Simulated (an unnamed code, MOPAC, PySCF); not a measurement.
Dimer: HF (SMILES F) (first 2 atoms) with HF (SMILES F); geometry from B3LYP-D3(BJ)/def2-TZVP, rigid monomers moved along the line of their centres of mass till H2···F3 is 2.53 Å.
(charge 0, multiplicity 1):
```json
[
 {"atom": "F", "x (Å)": "-0.0844", "y (Å)": "0.7166", "z (Å)": "-0.1492"},
 {"atom": "H", "x (Å)": "-0.0478", "y (Å)": "0.5509", "z (Å)": "0.7670"},
 {"atom": "F", "x (Å)": "0.4826", "y (Å)": "-0.2827", "z (Å)": "3.0922"},
 {"atom": "H", "x (Å)": "1.1575", "y (Å)": "-0.9195", "z (Å)": "3.0895"}
]
```

Interaction energies are E(AB) − E(A) − E(B) at the monomers' geometry in the complex; basis-set methods are counterpoise corrected. Rows marked so take none.

Cores are frozen in the correlated methods. CBS: X⁻³ extrapolation of the correlation energy, Hartree–Fock from the larger set. Rows in 3-21G, 6-311+G**, 6-31G* carry no dispersion term and start afresh at each structure (6-31G* with six Cartesian d functions). MP2/6-31G* freezes PySCF's default core. The state that AM1, PM3, PM7 reach isn't checked; PM7 holds dispersion and hydrogen-bond terms.

Programs: the unnamed code with Gaussian orbitals; MOPAC for AM1, PM3, PM7 (differences of heats of formation); PySCF for 3-21G rows, 6-311+G** rows, 6-31G* rows, the dispersion terms. Values without a source in brackets are computed.

Other levels give for the interaction energy: PBE/def2-TZVPPD -115.6; B3LYP/def2-TZVPPD -107.0; B3LYP-D3(BJ)/def2-TZVPPD -116.9; wB97M-V/def2-TZVPPD -115.2; CCSD(T)/CBS(aug-cc-pVTZ, aug-cc-pVQZ) -116.6 meV.

Common cheap choices:

```
level                              interaction energy (meV)  less -116.6 (CCSD(T)/CBS(aug-cc-pVTZ, aug-cc-pVQZ))
---------------------------------  ------------------------  ---------------------------------------------------
AM1                                                   -85.6                                                 31.0
PM3                                                   -52.5                                                 64.0
PM7                                                   -21.3                                                 95.3
HF/6-31G*                                            -124.1                                                 -7.5
HF/6-31G* (no counterpoise)                          -161.7                                                -45.1
B3LYP/3-21G (no counterpoise)                        -235.4                                               -118.9
B3LYP/6-311+G** (no counterpoise)                    -126.0                                                 -9.4
MP2/6-31G*                                           -126.7                                                -10.2
```
